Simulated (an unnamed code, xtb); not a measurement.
## Two structures of C3H2FO+

We compare X, `[CH2+]C(F)=C=O`, a singlet, with Y, a singlet given by its coordinates. Both are isolated ions in the gas phase, relaxed with BLYP-D3(BJ)/def2-SVP; the shapes shown needn't be the lowest conformers.

X (Å):

```xyz
7

C     0.1558   -0.6259   -0.5048
C     0.8306    0.5364   -1.0012
C    -0.3768   -0.6058    0.7457
F     0.1279   -1.6339   -1.3632
O     1.3664    1.4600   -1.3950
H    -0.8959   -1.5041    1.1239
H    -0.3025    0.2849    1.3896
```

Y (Å):

```xyz
7

C     2.2273   -1.0586    1.9384
C     1.5134   -0.4411    0.9240
C     1.7541   -0.7586   -0.3993
F     1.0791   -0.1730   -1.3320
O     2.7999   -1.5511    2.7960
H     0.7544    0.3062    1.2255
H     2.4989   -1.4956   -0.7545
```

Close contacts (Å): C1–C2 1.39, C1–O5 1.14, C2–C3 1.38, C3–F4 1.29, C2–H6 1.11, C3–H7 1.11.

Energies in hartree; the thermal terms are from BLYP-D3(BJ)/def2-SVP harmonic frequencies (ideal gas, rigid rotor, one conformer each, 400 K, 1 atm) and include the zero-point energy:

|  | X | Y |
| --- | --- | --- |
| E, CCSD(T)/def2-SVP | −289.271107 | −289.295385 |
| E, MP2/def2-SVP | −289.223746 | −289.251164 |
| E, MP2/def2-TZVPP | −289.753849 | −289.779634 |
| zero-point energy | 0.041140 | 0.042102 |
| H(400 K) − E | 0.050102 | 0.050976 |
| G(400 K) − E | 0.001273 | 0.002417 |

Question: Correct the CCSD(T) difference for the basis set by the MP2 change, then work out ΔE, ΔE₀, ΔH and ΔG for X → Y in kJ/mol (1 Eh = 2625.50 kJ/mol) and the equilibrium ratio [Y]/[X].

Answer: 1. Differences Y − X: CCSD(T) −0.024278, MP2 in the small set −0.027418, MP2 in the large set −0.025785 Eh.
2. ΔE = −0.024278 + (−0.025785 − (−0.027418)) = −0.022645 Eh = −59.45 kJ/mol.
3. ΔE₀ = ΔE + ΔZPE = −0.022645 + (+0.000962) Eh = −56.93 kJ/mol.
4. ΔH = ΔE + (+0.000874) Eh = −57.16 kJ/mol.
5. ΔG = ΔE + (+0.001144) Eh = −56.45 kJ/mol, so ΔS = (ΔH − ΔG)/T = −1.8 J/(mol K).
6. kT = 1.2667 mEh, so K = [Y]/[X] = exp(−ΔG/kT) = exp(+16.97) ≈ 2.4 × 10^7.

Structure Y is favoured at this temperature. An error of 4 kJ/mol in ΔG would change K by a factor of 3.3. Large T1 diagnostics make the coupled-cluster value less sure. Mirror images and further conformers aren't counted.

Other levels gave ΔE = −77.9 (GFN2-xTB); −67.7 (HF/STO-3G, GFN2-xTB geometries); −76.7 (r2SCAN-D4/def2-SVP, GFN2-xTB geometries); −71.5 (BLYP-D3(BJ)/def2-SVP); −73.8 (HF/def2-SVP); −72.0 (MP2/def2-SVP); −63.7 (CCSD(T)/def2-SVP) kJ/mol. The correlated steps freeze 5 core orbitals. Programs: unnamed code, xtb 6.7.1.

Wall time of the runs with 7 atoms in the input: unnamed code (12 runs), 0.39 to 90 s each. They ran on one thread of Intel Xeon at 2.5 GHz (Skylake/Cascade Lake). The times give a sense of scale. The hosts were shared with other jobs. The unnamed code was a development build.
